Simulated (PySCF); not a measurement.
Structure problem from calculated spectra and properties.

Formula: C3H2O.

- Couplings: largest of the computed one-bond spin–spin couplings (means over like bonds): 13C–1H +270.3, 13C–13C +202.2, 13C–1H +190.4, 13C–13C +97.3, 17O–13C +29.4 Hz [B3LYP/pcJ-1]
- Rotational structure: rotational constants A, B, C: 69.273, 4.882, 4.561 GHz [GFN2-xTB]
- 1H NMR: chemical shifts (computed TMS as zero) by class: 9.50 (1 H), 3.10 (1 H) ppm [GIAO PBE0/pcSseg-1]
- 13C NMR: chemical shifts (computed TMS as zero) by class: 181.1 (1 C), 92.1 (1 C), 84.8 (1 C) ppm [GIAO PBE0/pcSseg-1]
- UV, strongest line: among the 8 lowest singlet transitions: S7 at 8.48 eV (146 nm, f = 0.178) [TDDFT CAM-B3LYP/def2-SVPD]
- Dipole: 3.08 D [CAM-B3LYP/def2-SVPD]
- NMR, other nuclei: isotropic shieldings of nuclei other than C and H, by class: -425 (1 O) ppm [GIAO PBE0/pcSseg-1]
- UV, first state: lowest singlet excitation: 3.87 eV (321 nm, f = 0.000) [TDDFT CAM-B3LYP/def2-SVPD]

The electronic properties come from PySCF, for the isolated species, density fitting. Levels stand in brackets. Geometry: GFN2-xTB; no solvent, vibrations or thermal averaging. Each NMR value is the plain mean over a class of atoms that symmetry, rotation or inversion makes alike.

Question: Propose a structure and show how it fits.

Answer: Numbering: `[CH:1]#[C:2][CH:3]=[O:4]`. Its formula, C3H2O, gives 3 degrees of unsaturation: 0 rings and 3 π bonds in the structure found. 3 carbons fall into 3 classes; from least to most shielded: aldehyde carbon [C3] (181.1 ppm), terminal alkyne carbon [C1] (92.1 ppm), alkyne carbon [C2] (84.8 ppm). Hydrogen classes from least to most shielded: 1 H on an aldehyde carbon, C3 (9.50 ppm), 1 H on a terminal alkyne carbon, C1 (3.10 ppm). The other shieldings belong to: -425 ppm, aldehyde oxygen [O4]. The couplings run between: +270.3 Hz, terminal alkyne carbon [C1] and its hydrogen; +202.2 Hz, terminal alkyne carbon [C1] and alkyne carbon [C2]; +190.4 Hz, aldehyde carbon [C3] and its hydrogen; +97.3 Hz, alkyne carbon [C2] and aldehyde carbon [C3]; +29.4 Hz, aldehyde oxygen [O4] and aldehyde carbon [C3]. S1 is mainly HOMO→LUMO (weight 0.96); the largest Löwdin shares of the orbital it empties are 0.68 on the aldehyde oxygen, 0.17 on the aldehyde carbon, 0.09 on the formyl hydrogen and 0.06 on the alkyne carbon, of the orbital it fills 0.28 on the aldehyde carbon, 0.28 on the aldehyde oxygen, 0.20 on the terminal alkyne carbon and 0.17 on the alkyne carbon. The optimised geometry has point group Cs and is an asymmetric top. Structure: `C(#C)C=O` (propiolaldehyde). Computed isomers that give other values at the same levels: `C=C=C=O` (13C chemical shifts (computed TMS as zero) by class: 267.8 (1 C), 221.7 (1 C), 182.5 (1 C) ppm). The assignments are read from this structure; whether some other isomer fits the data as well wasn't checked.

Wall time of the runs with 6 atoms in the input: PBE0/pcSseg-1 NMR shielding (2 runs), 3 to 3.4 s each; TDDFT CAM-B3LYP/def2-SVPD, 4.6 s; B3LYP/pcJ-1 indirect spin-spin coupling, 6.7 s. They ran on one thread (processor not recorded). This isn't a like-for-like benchmark.
